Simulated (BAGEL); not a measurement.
# B3LYP/6-31G(d) (density fitting with qzvpp-jkfit, spherical functions) run of BPH6 (SMILES [BH3-][PH3+])

Aim: the energy change on altering one bond length of BPH6 at B3LYP/6-31G* (density fitting with qzvpp-jkfit, spherical functions), from 2 runs. 

The results are computed with BAGEL 1.2.2.

12 further runs of the same task are left out: 12 set aside as unsound or not needed.

## (1) Starting point

The species is BPH6 (8 atoms), meant as a singlet with charge 0. As SMILES, `[BH3-][PH3+]`. Geometry: relaxed at PBE0-D4/def2-TZVP.

Bond lengths: B1–P2 1.910 Å, B1–H3 1.209 Å, B1–H4 1.209 Å, B1–H5 1.209 Å, P2–H6 1.408 Å, P2–H7 1.409 Å, P2–H8 1.408 Å. Some angles: B1–P2–H6 118.0°, B1–P2–H7 118.1°, B1–P2–H8 118.0°, P2–B1–H3 103.8°, P2–B1–H4 103.8°, P2–B1–H5 103.8°, H6–P2–H7 99.7°, H6–P2–H8 99.7°, H7–P2–H8 99.7°, H3–B1–H4 114.5°.

## (2) A single-point energy at B3LYP/6-31G(d) (density fitting with qzvpp-jkfit, spherical functions)

Input file input.json:

```json
{ "bagel" : [

{
  "title" : "molecule",
  "basis" : "6-31gs.json",
  "df_basis" : "qzvpp-jkfit",
  "angstrom" : true,
  "geometry" : [
    { "atom" : "B", "xyz" : [      -0.556100,       0.227200,      -0.914000 ] },
    { "atom" : "P", "xyz" : [       0.433900,      -0.181600,       0.667700 ] },
    { "atom" : "H", "xyz" : [      -1.693400,       0.343100,      -0.520100 ] },
    { "atom" : "H", "xyz" : [      -0.367800,      -0.730200,      -1.628000 ] },
    { "atom" : "H", "xyz" : [      -0.055500,       1.254200,      -1.309900 ] },
    { "atom" : "H", "xyz" : [       0.418800,       0.755700,       1.718800 ] },
    { "atom" : "H", "xyz" : [       1.823100,      -0.380300,       0.547100 ] },
    { "atom" : "H", "xyz" : [       0.089200,      -1.345200,       1.382600 ] }
  ]
},

{
  "title" : "ks",
  "xc_func" : "b3lyp"
},

{
  "title" : "print",
  "file" : "orbitals.molden",
  "orbitals" : true
}

]}
```

The basis set 6-31G* is read from a file made from the Basis Set Exchange's data (not shown).

The run is started by

```
$ BAGEL_NUM_THREADS=1 BAGEL input.json > input.out
```

Log:

```text
* using 1 threads per process

  ===============================================================
  ===============================================================

  *** Geometry ***

  { "atom" : "B", "xyz" : [     -1.050877,      0.429346,     -1.727210 ] },
  { "atom" : "P", "xyz" : [      0.819952,     -0.343174,      1.261770 ] },
  { "atom" : "H", "xyz" : [     -3.200062,      0.648365,     -0.982847 ] },
  { "atom" : "H", "xyz" : [     -0.695041,     -1.379878,     -3.076474 ] },
  { "atom" : "H", "xyz" : [     -0.104880,      2.370095,     -2.475352 ] },
  { "atom" : "H", "xyz" : [      0.791417,      1.428066,      3.248061 ] },
  { "atom" : "H", "xyz" : [      3.445160,     -0.718663,      1.033869 ] },
  { "atom" : "H", "xyz" : [      0.168564,     -2.542060,      2.612735 ] },

  Number of auxiliary basis functions:      311

  Since a DF basis is specified, we compute 2- and 3-index integrals:
    o Being stored without compression. Storage requirement is 0.005 GB

  Number of basis functions:       44
  Number of electrons      :       26

    * METHOD: MOLECULE                             0.07

  *** Kohn-Sham DFT ***

    * Removing 12750 points whose weight is below 1.00e-10
    * Grid points: 106498

  === Nuclear Repulsion ===
    59.5445171562

       - DIIS with orbital gradients will be used.

  === KS iteration (b3lyp / 6-31gs.json) ===
      0       -348.63576068          0.10720178           0.15
      1       -349.66162872          0.16675232           0.15
      2       -354.69557923          0.14564043           0.17
      3       -369.23320856          0.06153249           0.15
      4       -369.75973875          0.00978723           0.15
      5       -369.76878869          0.00780582           0.15
      6       -369.78150887          0.00249663           0.15
      7       -369.78291897          0.00066119           0.15
      8       -369.78301659          0.00013063           0.15
      9       -369.78302130          0.00001098           0.15
     10       -369.78302133          0.00000107           0.15
     11       -369.78302133          0.00000026           0.15
     12       -369.78302133          0.00000006           0.15
     13       -369.78302133          0.00000004           0.15
     14       -369.78302133          0.00000001           0.15
     15       -369.78302133          0.00000000           0.15
    * SCF iteration converged.

    * Permanent dipole moment:
           (   -0.827867,     0.341865,    -1.322703) a.u.

    * METHOD: KS                                   2.73

    * METHOD: PRINT                                0.01

  ===============================================================
```

Wall time 2.9 s (1 thread of Arm Neoverse V1, shared host); peak memory 0.24 GiB.

## (3) The distorted shape at the same level

Input file calc.json:

```json
{ "bagel": [

{
  "title": "molecule",
  "basis": "6-31gs.json",
  "df_basis": "qzvpp-jkfit",
  "angstrom": true,
  "geometry": [
    { "atom": "B", "xyz": [   -0.706277,   -0.080894,   -0.795232 ] },
    { "atom": "P", "xyz": [    0.283723,   -0.489694,    0.786468 ] },
    { "atom": "H", "xyz": [   -1.843577,    0.035006,   -0.401332 ] },
    { "atom": "H", "xyz": [   -0.517977,   -1.038294,   -1.509232 ] },
    { "atom": "H", "xyz": [   -0.055500,    1.254200,   -1.309900 ] },
    { "atom": "H", "xyz": [    0.268623,    0.447606,    1.837568 ] },
    { "atom": "H", "xyz": [    1.672923,   -0.688394,    0.665868 ] },
    { "atom": "H", "xyz": [   -0.060977,   -1.653294,    1.501368 ] }
  ]
},
{
  "title": "ks",
  "xc_func": "b3lyp"
},
{
  "title": "print",
  "file": "orbitals.molden",
  "orbitals": true
}

]}
```

The basis set 6-31G* is read from a file made from the Basis Set Exchange's data (not shown).

The run is started by

```
$ BAGEL_NUM_THREADS=1 BAGEL calc.json > calc.out
```

Log:

```text
* using 1 threads per process

  ===============================================================
  ===============================================================

  *** Geometry ***

  { "atom" : "B", "xyz" : [     -1.334670,     -0.152868,     -1.502771 ] },
  { "atom" : "P", "xyz" : [      0.536159,     -0.925388,      1.486209 ] },
  { "atom" : "H", "xyz" : [     -3.483856,      0.066152,     -0.758408 ] },
  { "atom" : "H", "xyz" : [     -0.978835,     -1.962091,     -2.852035 ] },
  { "atom" : "H", "xyz" : [     -0.104880,      2.370095,     -2.475352 ] },
  { "atom" : "H", "xyz" : [      0.507624,      0.845853,      3.472500 ] },
  { "atom" : "H", "xyz" : [      3.161366,     -1.300876,      1.258308 ] },
  { "atom" : "H", "xyz" : [     -0.115230,     -3.124273,      2.837174 ] },

  Number of auxiliary basis functions:      311

  Since a DF basis is specified, we compute 2- and 3-index integrals:
    o Being stored without compression. Storage requirement is 0.005 GB

  Number of basis functions:       44
  Number of electrons      :       26

    * METHOD: MOLECULE                             0.07

  *** Kohn-Sham DFT ***

    * Removing 12402 points whose weight is below 1.00e-10
    * Grid points: 106846

  === Nuclear Repulsion ===
    58.6468589387

       - DIIS with orbital gradients will be used.

  === KS iteration (b3lyp / 6-31gs.json) ===
      0       -348.81767154          0.10441402           0.15
      1       -350.22076541          0.16124173           0.15
      2       -355.04446430          0.14441593           0.15
      3       -369.30777717          0.05526865           0.15
      4       -369.73829694          0.00814336           0.15
      5       -369.74315609          0.00654533           0.15
      6       -369.75247706          0.00117399           0.15
      7       -369.75278542          0.00044011           0.15
      8       -369.75281887          0.00017331           0.15
      9       -369.75282517          0.00002040           0.15
     10       -369.75282526          0.00000365           0.15
     11       -369.75282526          0.00000159           0.15
     12       -369.75282526          0.00000031           0.15
     13       -369.75282526          0.00000004           0.15
     14       -369.75282526          0.00000001           0.15
     15       -369.75282526          0.00000000           0.15
    * SCF iteration converged.

    * Permanent dipole moment:
           (   -0.746211,     0.550129,    -1.426767) a.u.

    * METHOD: KS                                   2.71

    * METHOD: PRINT                                0.01

  ===============================================================
```

Run time: 2.9 s. Hardware: 1 thread of Arm Neoverse V1, shared host; peak memory 0.24 GiB.

## (4) Outcome

At B3LYP/6-31G* (density fitting with qzvpp-jkfit, spherical functions):

| quantity | value |
| --- | --- |
| first shape: total energy | -369.78302 Eh |
| first shape: dipole moment | 4.06 D |
| first shape: HOMO energy | -8.18 eV |
| first shape: LUMO energy | 0.68 eV |
| first shape: HOMO–LUMO gap | 8.86 eV |
| distorted shape: total energy | -369.75283 Eh |
| distorted shape: dipole moment | 4.32 D |
| distorted shape: HOMO energy | -7.31 eV |
| distorted shape: LUMO energy | 0.42 eV |
| distorted shape: HOMO–LUMO gap | 7.73 eV |
| energy change with the B1–H5 bond stretched from 1.209 to 1.572 Å | 0.822 eV |

**Reading.** With the B1–H5 bond stretched from 1.209 to 1.572 Å the energy rises by 0.82 eV (79.3 kJ/mol). The first shape isn't relaxed at this level, so the change isn't measured from a minimum.
